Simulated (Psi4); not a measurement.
# NClO (nitrosyl chloride) at PBE/pcseg-0 (sweep point 1)

What is the vertical singlet–triplet gap of NClO (nitrosyl chloride) at PBE/pcseg-0 (sweep point 1)? 

Program for the calculation: Psi4 1.11.

## 1. The system as given

NClO: 3 atoms, total charge 0, spin state singlet. As SMILES, `O=NCl`. Geometry: relaxed at GFN2-xTB.

Bond lengths: O1–N2 1.163 Å, N2–Cl3 1.793 Å. Angles: O1–N2–Cl3 115.6°.

## 2. The energy at PBE/pcseg-0 (sweep point 1)

job.inp reads:

```
memory 1600 mb

molecule system {
  0 1
  O      0.995450    -0.326040     0.512650
  N      0.005860    -0.551390    -0.056070
  Cl    -1.001310     0.877440    -0.456580
  symmetry c1
}

set {
  reference            rks
  puream               true
  scf_type             pk
  dft_radial_points    99
  dft_spherical_points 590
}

E, wfn = energy("pbe/pcseg-0", return_wfn=True)
print_variables()
```

On the command line:

```console
$ psi4 -i job.inp -o job.out -n 1
```

job.out:

```text
[...]
  Running in c1 symmetry.
[...]
  Nuclear repulsion =   89.088564070868415
[...]
  Multiplicity = 1
[...]
  Nalpha       = 16
  Nbeta        = 16
[...]
    Number of basis functions: 31
[...]
   @RKS iter   1:  -588.80480982950110   -2.67635e-02   1.06986e-02 DIIS/ADIIS
[...]
   @RKS iter   9:  -588.84891226787909   -4.90797e-09   3.09031e-07 DIIS
[...]
    Orbital Energies [Eh]
    ---------------------
    Doubly Occupied:
       1A   -100.643490     2A    -18.903870     3A    -14.191802
       4A     -9.087682     5A     -7.039843     6A     -7.029963
       7A     -7.025719     8A     -1.223805     9A     -0.811553
      10A     -0.608385    11A     -0.505753    12A     -0.505169
      13A     -0.460986    14A     -0.314052    15A     -0.296622
      16A     -0.256988
[...]
  @RKS Final Energy:  -588.84891226787909
   => Energetics <=
    Nuclear Repulsion Energy =             89.0885640708684150
    One-Electron Energy =                -987.4002785104953546
    Two-Electron Energy =                 352.6723625815144487
    DFT Exchange-Correlation Energy =     -43.2095604097665387
    Empirical Dispersion Energy =           0.0000000000000000
    VV10 Nonlocal Energy =                  0.0000000000000000
    Total Energy =                       -588.8489122678790864
[...]
 Multipole Moments:
 ------------------------------------------------------------------------------------
     Multipole            Electronic (a.u.)      Nuclear  (a.u.)        Total (a.u.)
 ------------------------------------------------------------------------------------
 L = 1.  Multiply by 2.5417464519 to convert [e a0] to [Debye]
 Dipole X            :         -0.5892255            0.7178523            0.1286267
 Dipole Y            :          0.5199502           -0.5561057           -0.0361555
 Dipole Z            :         -0.0000000            0.0000000           -0.0000000
 Magnitude           :                                                    0.1336116
[...]
```

It took 6 s on 1 thread of AMD EPYC 7R43 (Zen 3), shared host; peak memory 0.32 GiB.

## 3. The triplet at the same level

input.dat reads:

```
memory 1.6 GB

molecule {
  0 3
  O      0.995450    -0.326040     0.512650
  N      0.005860    -0.551390    -0.056070
  Cl    -1.001310     0.877440    -0.456580
  symmetry c1
}

set basis pcseg-0
set reference uks
set puream true
set scf_type pk
set dft_radial_points 99
set dft_spherical_points 590
set maxiter 150

energy('pbe')
```

On the command line:

```console
$ psi4 -n 1 input.dat output.dat
```

output.dat:

```text
[...]
  Running in c1 symmetry.
[...]
  Nuclear repulsion =   89.088564070868415
[...]
  Multiplicity = 3
[...]
  Nalpha       = 17
  Nbeta        = 15
[...]
    Number of basis functions: 31
[...]
   @UKS iter   1:  -588.74058432920901    3.74620e-02   9.51235e-03 DIIS/ADIIS
[...]
   @UKS iter   9:  -588.77766168726976   -4.96607e-09   5.81818e-07 DIIS
[...]
   @S^2 Observed:                2.002009449E+00
[...]
    Orbital Energies [Eh]
    ---------------------
    Alpha Occupied:
       1A   -100.676029     2A    -18.886532     3A    -14.149474
       4A     -9.117582     5A     -7.076839     6A     -7.055533
       7A     -7.055111     8A     -1.204017     9A     -0.829130
      10A     -0.616993    11A     -0.516294    12A     -0.492351
      13A     -0.469496    14A     -0.324921    15A     -0.316101
      16A     -0.288913    17A     -0.173688
    Alpha Virtual:
      18A     -0.089129    19A      0.287870    20A      0.439215
      21A      0.611539    22A      0.826026    23A      0.856719
      24A      0.885955    25A      0.974551    26A      0.990662
[...]
  @UKS Final Energy:  -588.77766168726976
   => Energetics <=
    Nuclear Repulsion Energy =             89.0885640708684150
    One-Electron Energy =                -987.3166569052993964
    Two-Electron Energy =                 352.6926662737313336
    DFT Exchange-Correlation Energy =     -43.2422351265701366
    Empirical Dispersion Energy =           0.0000000000000000
    VV10 Nonlocal Energy =                  0.0000000000000000
    Total Energy =                       -588.7776616872697559
[...]
 Multipole Moments:
 ------------------------------------------------------------------------------------
     Multipole            Electronic (a.u.)      Nuclear  (a.u.)        Total (a.u.)
 ------------------------------------------------------------------------------------
 L = 1.  Multiply by 2.5417464519 to convert [e a0] to [Debye]
 Dipole X            :         -0.8727266            0.7178523           -0.1548744
 Dipole Y            :          0.6819003           -0.5561057            0.1257946
 Dipole Z            :          0.0000000            0.0000000            0.0000000
 Magnitude           :                                                    0.1995253
[...]
```

It took 7.8 s on 1 thread of AMD EPYC 7R43 (Zen 3), shared host; peak memory 0.31 GiB.

## 4. Results

Level: PBE/pcseg-0 (sweep point 1).

| quantity | value |
| --- | --- |
| singlet: total energy | -588.84891 Eh |
| singlet: dipole moment | 0.34 D |
| singlet: HOMO energy | -6.99 eV |
| singlet: LUMO energy | -4.76 eV |
| singlet: HOMO–LUMO gap | 2.23 eV |
| triplet: total energy | -588.77766 Eh |
| triplet: dipole moment | 0.51 D |
| triplet: HOMO energy (highest over α and β) | -4.73 eV |
| triplet: ⟨S²⟩ | 2.002 |
| vertical energy of the triplet above the singlet | 1.939 eV |

What this shows: At this shape the triplet lies 1.94 eV (45 kcal/mol) above the singlet.
